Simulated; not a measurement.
Molecule: AlH, charge 0, multiplicity 1. 
Structure (B3LYP-D3(BJ)/def2-TZVP minimum search):
```xyz
2

Al     0.0000     0.0000    -0.1187
H      0.0000     0.0000     1.5432
```
Charge 0, spin multiplicity 1.

Quantity: vertical electron affinity (to the doublet state of charge -1; a negative value means that the extra electron is unbound and the number depends on the basis; each state is the SCF solution reached for its spin; for the doublet the Hartree-Fock reference is unstable and T1 is 0.030; for the singlet the Hartree-Fock reference is unstable and T1 is 0.014), in eV. Correlated levels leave the core frozen unless marked. Open shells are spin-unrestricted. Spin-orbit coupling is left out. No relativistic terms. Anions need diffuse functions: aug- sets have them; def2-D sets add few. 

```json
[
 {"level": "SVWN5/def2-TZVPD", "program": "unnamed code", "vertical electron affinity (eV)": "0.10"},
 {"level": "r2SCAN/def2-TZVPD", "program": "unnamed code", "vertical electron affinity (eV)": "0.21"},
 {"level": "B3LYP/def2-TZVPD", "program": "unnamed code", "vertical electron affinity (eV)": "0.00"},
 {"level": "PBE0/def2-TZVPD", "program": "unnamed code", "vertical electron affinity (eV)": "0.11"},
 {"level": "BHLYP/def2-TZVPD", "program": "unnamed code", "vertical electron affinity (eV)": "-0.13"},
 {"level": "CAM-B3LYP/def2-TZVPD", "program": "unnamed code", "vertical electron affinity (eV)": "-0.02"},
 {"level": "wB97M-V/def2-TZVPD", "program": "unnamed code", "vertical electron affinity (eV)": "-0.25"},
 {"level": "wB97X-V/def2-TZVPD", "program": "unnamed code", "vertical electron affinity (eV)": "-0.07"},
 {"level": "wB97X/def2-TZVPD", "program": "unnamed code", "vertical electron affinity (eV)": "-0.04"},
 {"level": "CCSD/aug-cc-pV(D+d)Z", "program": "unnamed code", "vertical electron affinity (eV)": "0.06"},
 {"level": "CCSD/aug-cc-pV(T+d)Z", "program": "unnamed code", "vertical electron affinity (eV)": "0.12"},
 {"level": "CCSD/def2-TZVPPD", "program": "unnamed code", "vertical electron affinity (eV)": "-0.10"},
 {"level": "CCSD/aug-cc-pV(Q+d)Z", "program": "unnamed code", "vertical electron affinity (eV)": "0.13"},
 {"level": "CCSD/def2-QZVPPD", "program": "unnamed code", "vertical electron affinity (eV)": "0.05"},
 {"level": "CCSD(T)/aug-cc-pV(D+d)Z", "program": "unnamed code", "vertical electron affinity (eV)": "0.10"},
 {"level": "CCSD(T)/def2-SVPD", "program": "unnamed code", "vertical electron affinity (eV)": "-0.29"},
 {"level": "CCSD(T)/aug-cc-pV(T+d)Z", "program": "unnamed code", "vertical electron affinity (eV)": "0.17"},
 {"level": "CCSD(T)/def2-TZVPPD", "program": "unnamed code", "vertical electron affinity (eV)": "-0.06"},
 {"level": "CCSD(T)/aug-cc-pV(Q+d)Z", "program": "unnamed code", "vertical electron affinity (eV)": "0.18"},
 {"level": "CCSD(T)/def2-QZVPPD", "program": "unnamed code", "vertical electron affinity (eV)": "0.10"}
]
```
